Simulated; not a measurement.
System: aluminum atom, Al (charge 0, doublet).

Property: ionisation energy (to the singlet state of charge +1; each state is the SCF solution reached for its spin), in eV. Cores are frozen in the correlated levels unless marked. UHF or UKS for open shells. Spin-orbit coupling is left out. Non-relativistic. CBS(X,Y): correlation extrapolated as X^-3; Hartree-Fock from the larger set.

| level | program | ionisation energy (eV) |
|---|---|---|
| HF/aug-cc-pVQZ | unnamed code | 5.61 |
| wB97X-V/def2-TZVPD | unnamed code | 5.93 |
| MP2/def2-QZVPPD | unnamed code | 5.85 |
| MP2/CBS(def2-TZVPPD,def2-QZVPPD) | unnamed code | 5.87 |

**Question.** Estimate the value at CCSD(T)/CBS(aug-cc-pV(T+d)Z,aug-cc-pV(Q+d)Z) as computed with an electronic-structure code.

**Answer.** 5.97 eV, so MP2/CBS(def2-TZVPPD,def2-QZVPPD) differs from it by -0.10 eV.
